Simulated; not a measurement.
# Two structures, one formula

The two ends of one reaction step of C₂H₆O₃, closed shell (PBE0-D4/def2-TZVP).

A:

H1  (1.230, -0.075, 1.458)
C2  (0.331, 0.969, -0.785)
C3  (-0.795, 0.269, -0.604)
O4  (-2.005, 0.795, -0.844)
O5  (-0.890, -1.003, -0.190)
H6  (-0.089, -1.237, 0.321)
O7  (1.202, -1.035, 1.550)
H8  (0.274, 2.000, -1.099)
H9  (1.292, 0.481, -0.744)
H10  (-2.659, 0.173, -0.507)
H11  (2.108, -1.337, 1.445)
(Å)

B:

H1  (1.220, 0.510, 0.022)
C2  (0.421, 0.986, -0.543)
C3  (-0.829, 0.180, -0.440)
O4  (-1.811, 0.657, -1.215)
O5  (-0.991, -0.796, 0.253)
H6  (0.535, -1.263, 1.301)
O7  (1.429, -1.262, 1.676)
H8  (0.231, 1.987, -0.148)
H9  (0.701, 1.100, -1.591)
H10  (-2.580, 0.086, -1.078)
H11  (1.673, -2.185, 1.762)
(Å)

Computed with an electronic-structure code (basis: def2-TZVPP); correlated methods freeze the cores. B3LYP uses VWN-RPA correlation.

**Question.** Which structure is lower at CCSD(T), and by how much? (To be estimated.)

**Answer.** Computed: B, by 109.0 kJ/mol (electronic energy, against the other). By their contacts, A is a complex of C₂H₄O₂ (C=C(O)O) + H₂O and B is a complex of C₂H₄O₂ (CC(=O)O) + H₂O.

All methods give the same order:

| method | E(B) − E(A) (kJ/mol) |
| --- | --- |
| SPW92 | -87.5 |
| PBE-D4 | -103.9 |
| BLYP-D4 | -107.2 |
| r2SCAN-D4 | -106.1 |
| B97M-V | -108.7 |
| PBE0-D4 | -104.7 |
| B3LYP-D4 | -107.1 |
| r2SCAN0-D4 | -105.7 |
| BHLYP-D4 | -109.3 |
| CAM-B3LYP-D4 | -107.5 |
| wB97X-V | -112.8 |
| wB97M-V | -105.7 |
| B2PLYP | -111.3 |
| PBE-QIDH | -109.2 |
| RPA on PBE | -112.0 |
| HF | -123.0 |
| MP2 | -110.3 |
| CCSD | -110.3 |
| CCSD(T) | -109.0 |

No T1 diagnostic of these runs exceeds 0.014.

For scale, one of the runs: CCSD(T)/def2-TZVPP, 239 basis functions, launched by `dft run in.yaml --threads 4 --pin off --events-out ev --progress --plain --max-ram 9574MiB`. The run took 110 s on 4 CPU threads of an Intel Xeon Platinum 8259CL (shared host), with 5 GiB of host memory at its peak.
